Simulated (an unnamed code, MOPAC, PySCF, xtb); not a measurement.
Dimer: CH4 (SMILES C) (first 5 atoms) with C2H4 (SMILES C=C); geometry from B3LYP-D3(BJ)/def2-TZVP, rigid monomers moved along the line of their centres of mass till H2···C6 is 2.72 Å.
(charge 0, multiplicity 1):
```xyz
11

C      0.0112    -0.0139    -0.4492
H      0.5747     0.1408     0.4694
H      0.5880     0.3476    -1.2996
H     -0.1927    -1.0766    -0.5752
H     -0.9306     0.5309    -0.3922
C     -0.5199     0.0172     2.9560
C      0.5058     0.0025     3.7941
H     -0.9103    -0.8923     2.5161
H     -1.0107     0.9401     2.6717
H      0.8967     0.9129     4.2323
H      0.9972    -0.9207     4.0769
```

| level | interaction energy (kJ/mol) | minus MP2/CBS(aug-cc-pVDZ, aug-cc-pVTZ) + ΔCCSD(T)/aug-cc-pVDZ | cost |
|---|---|---|---|
| GFN-FF | -1.8 | -0.4 | - |
| PM3 | -1.3 | 0.1 | - |
| HF/STO-3G (no counterpoise) | 2.7 | 4.1 | - |
| HF/6-31G* (no counterpoise) | 3.5 | 5.0 | - |
| HF/aug-cc-pVDZ | 5.7 | 7.1 | - |
| PBE-D3(BJ)/def2-TZVPPD | -2.4 | -1.0 | ×1 |
| r2SCAN/def2-TZVPPD | 0.0 | 1.5 | ×2 |
| B3LYP/6-31G* | 3.5 | 5.0 | - |
| B3LYP/6-311+G** (no counterpoise) | 3.6 | 5.1 | - |
| PBE0-D3(BJ)/def2-TZVPPD | -2.0 | -0.5 | ×1 |
| wB97X-V/def2-TZVPPD | -1.1 | 0.3 | ×3 |
| SCS-MP2/aug-cc-pVDZ | 0.9 | 2.3 | - |
| CCSD/aug-cc-pVDZ | 0.5 | 2.0 | - |
| MP2/CBS(aug-cc-pVDZ, aug-cc-pVTZ) + ΔCCSD(T)/aug-cc-pVDZ | -1.5 | 0.0 | ×9 |

 The comparison column counts from a level with limits of its own.

The rows run from -2.4 (PBE-D3(BJ)/def2-TZVPPD) to 5.7 kJ/mol (HF/aug-cc-pVDZ).

Interaction energies are E(AB) − E(A) − E(B) at the monomers' geometry in the complex; basis-set methods are counterpoise corrected. Rows marked so take none.

Correlated levels freeze the cores. CBS(a, b) extrapolates the correlation energy as X⁻³ and adds the Hartree–Fock energy of set b. Rows in 6-311+G**, 6-31G*, STO-3G carry no dispersion term and start afresh at each structure (6-31G* with six Cartesian d functions). The state reached by PM3 isn't checked.

Codes used: unnamed code (Gaussian orbitals); MOPAC for PM3 (differences of heats of formation); PySCF for 6-311+G** rows, 6-31G* rows, STO-3G rows, the dispersion terms; xtb for the GFN methods. Each number belongs to the level named beside it.

Costs are rough ratios of core time to PBE/def2-TZVPPD (about 3 s over the structures, on one shared machine); a dash marks a level with no comparable run of its own.

The unnamed code is a program for electronic structure.
